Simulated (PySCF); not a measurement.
Match the calculated data to a structure.

All candidates are C3H6O2.

- XPS: C1s 291.2, C1s 292.7, C1s 294.9, O1s 538.1, O1s 539.7 eV [ΔSCF SCAN, pcX-2 on the ionised atom, pcseg-1 elsewhere, spin-free X2C]
- 13C NMR: chemical shifts (computed TMS as zero) by class: 157.0 (1 C), 62.8 (1 C), 15.1 (1 C) ppm [GIAO KT2/pcSseg-2]
- Rotational structure: rotational constants A, B, C: 18.062, 2.917, 2.596 GHz [PBE0-D3(BJ)/def2-SVP]
- 1H NMR: chemical shifts (computed TMS as zero) by class: 8.08 (1 H), 4.10 (2 H), 1.25 (3 H) ppm [GIAO KT2/pcSseg-2]
- Triplet: lowest triplet excitation (Tamm–Dancoff): 5.42 eV [TDA wB97X-D/def2-SVPD]
- Valence photoelectron: vertical ionisation energy: 10.94 eV [ΔSCF wB97X-D/def2-SVPD]

Gas-phase values; electronic properties from PySCF, density fitting. Levels stand in brackets. The structure is a single PBE0-D3(BJ)/def2-SVP conformer in the gas phase; no vibrational or solvent corrections. NMR values are class means; diastereotopic atoms form classes of their own.

**Question.** Which candidate is it?
A. `C1COCO1`
B. `CCC(=O)O`
C. `OC1COC1`
D. `CO[C@H]1CO1`
E. `CCOC=O`

**Answer.** E. It is `CCOC=O`. Numbering: `[CH3:1][CH2:2][O:3][CH:4]=[O:5]`. Its formula, C3H6O2, gives 1 degree of unsaturation: 0 rings and 1 π bond in the structure found. 3 carbons fall into 3 classes; from least to most shielded: ester carbonyl carbon [C4] (157.0 ppm), sp3 carbon bound to oxygen [C2] (62.8 ppm), methyl carbon [C1] (15.1 ppm). Hydrogen classes from least to most shielded: 1 H on an ester carbonyl carbon, C4 (8.08 ppm), 2 H on an sp3 carbon bound to oxygen, C2 (4.10 ppm), 3 H on a methyl carbon, C1 (1.25 ppm). The core levels belong to: C1s 291.2 eV, methyl carbon [C1]; C1s 292.7 eV, sp3 carbon bound to oxygen [C2]; C1s 294.9 eV, ester carbonyl carbon [C4]; O1s 538.1 eV, ester carbonyl oxygen [O5]; O1s 539.7 eV, ester single-bonded oxygen [O3]. The first electron is taken from the HOMO, whose largest Löwdin shares are 0.68 on the ester carbonyl oxygen, 0.13 on the ester carbonyl carbon, 0.09 on the ester single-bonded oxygen and 0.07 on the formyl hydrogen. By its constants the optimised geometry is an asymmetric top.

The others, at the same levels:
- `OC1COC1` fails: its computed core binding energies are C1s 292.2 (×2), C1s 292.5, O1s 538.4, O1s 539.2 eV, rotational constant A is 11.010 GHz (against 18.062 GHz) and smallest rotational constant is 3.652 GHz (against 2.596 GHz).
- `C1COCO1` fails: it has 2 carbon classes against 3; its computed 13C shifts are 102.5 (1 C), 69.1 (2 C) ppm, core binding energies are C1s 292.5 (×2), C1s 293.6, O1s 538.7 (×2) eV and 1H shifts are 5.28 (2 H), 3.83 (4 H) ppm.
- `CO[C@H]1CO1` fails: its computed core binding energies are C1s 292.3, C1s 292.4, C1s 293.7, O1s 538.5, O1s 539.0 eV, rotational constant A is 15.214 GHz (against 18.062 GHz) and smallest rotational constant is 3.312 GHz (against 2.596 GHz).
- `CCC(=O)O` fails: its computed core binding energies are C1s 290.9, C1s 291.4, C1s 294.9, O1s 538.0, O1s 540.1 eV, rotational constant A is 10.263 GHz (against 18.062 GHz) and smallest rotational constant is 2.898 GHz (against 2.596 GHz).

Each candidate is one conformer, not necessarily the lowest. Dipoles, sizes and rotational constants follow the conformer. The torsions of the flexible species, by atom-mapped SMILES:
- `[CH3:1][CH2:2][O:3][CH:4]=[O:5]`: C1–C2–O3–C4 175°, C2–O3–C4–O5 0°
- `[OH:1][CH:2]1[CH2:3][O:4][CH2:5]1`: H–O1–C2–C3 50°
- `[CH3:1][O:2][C@H:3]1[CH2:4][O:5]1`: C1–O2–C3–C4 -147°
- `[CH3:1][CH2:2][C:3](=[O:4])[OH:5]`: C1–C2–C3–O4 1°, H–O5–C3–C2 180°

Cost: 12 timed runs behind this (inputs of 11 atoms) took 14 to 47 s of wall time each (median 28 s), on one thread (processor not recorded). Among them: PBE0-D3(BJ)/def2-SVP geometry optimisation (4 runs), 14 to 47 s each; KT2/pcSseg-2 NMR shielding (2 runs), 29 to 46 s each; TDDFT wB97X-D/def2-SVPD, 45 s. The times give a sense of scale, and aren't a controlled comparison.
